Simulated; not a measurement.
Input file for the program: R-B3LYP/def2-TZVPP on Li2, 2S+1 = 1, a spin state set in the input, which need not be the lowest, a point of a bond scan (R = 2.747 Å).

Input:
```yaml
crystal:
  periodic: [false, false, false]
  atoms:
    - {symbol: Li, position_ang: [0.00000000, 0.00000000, 0.00000000]}
    - {symbol: Li, position_ang: [0.00000000, 0.00000000, 2.74736600]}
basis:
  gaussian:
    orbitals: def2-TZVPP
    pivot_positions_ang: [[0.00000000, 0.00000000, 0.00000000], [0.00000000, 0.00000000, 2.74736600]]
hamiltonian:
  xc: {name: B3LYP}
output: {forces: true, orbitals: {seedname: ./end}}
```

Output:

```
WARN dft: RAYON_NUM_THREADS=1 ignored (pool sized by the plan → 1); use --threads N
Functional definition: B3LYP
integrals: 0.01 GiB planned
290 factors; their error is unknown
mean field: 0.06 GiB planned
mean field evaluation 1: about -408.5507 eV, gradient 4.2e0 eV
mean field evaluation 2: about -408.6482 eV, gradient 1.8e0 eV
mean field evaluation 4: about -408.6667 eV, gradient 4.7e-2 eV
mean field evaluation 8: about -408.6651 eV, gradient 7.7e-4 eV
mean field -408.66505722 eV, -15.0181638499 hartree, gradient 1.6e-5 eV, S^2 0.000000; 0 other end points of the search recorded, 0 dependent functions left out
the calculation of the forces begins
reference -408.66522837 eV, -15.0181701395 hartree; 3, 3 occupied and 35, 35 virtual orbitals, 290 factors
Total energy: -408.66522837 eV, -15.0181701395 hartree
Atom 0 at     0.000000     0.000000     0.000000 Å, force     0.000000     0.000000     0.053536 eV/Å
Atom 1 at     0.000000     0.000000     2.747366 Å, force    -0.000000    -0.000000    -0.053536 eV/Å
Dipole moment:    -0.000000     0.000000     0.000000 e Å
```

Self-consistency was reached.

Cost: very roughly 0.4 core-seconds.
